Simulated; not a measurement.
CF3−, SMILES `F[C-](F)F`. Total charge -1; spin multiplicity 1.

Task: List the harmonic frequencies (cm⁻¹, unscaled) at PBE0-D4/def2-TZVPD. (Estimate.)

Result: the program gave: 458, 458, 626, 797, 797, 980.

Task: Is this a minimum?

Result: Yes, all 6 modes are real.

Task: Give the ideal-gas thermochemistry at 298.15 K and 1 bar (rigid rotor, harmonic oscillator; point group C3v, symmetry number 3).

Result: Zero-point energy 24.6 kJ/mol; H(298) − E = 36.8 kJ/mol; entropy 262.5 J/(mol·K), of which translation 161.7, rotation 90.5, vibration 10.3; G(298) − E = -41.5 kJ/mol.

Task: And at 400, 500, 600, 800 and 1000 K?

Result: 
```
T (K)  H − E (kJ/mol)  S (J/mol/K)  G − E (kJ/mol)
  400            42.9        280.1           -69.1
  500            49.6        295.1           -97.9
  600            56.8        308.1          -128.1
  800            71.8        329.7          -191.9
 1000            87.4        347.1          -259.7
```

Task: Rotational constants (cm⁻¹)?

Result: 0.3419, 0.3419, 0.1875.

Wall times of runs on this molecule (4 atoms): PBE0-D4/def2-TZVPD relaxation, 9.5 s; PBE0-D4/def2-TZVPD vibrational analysis, 35 s. They ran on 2 threads (processor not recorded). The program was a development build.
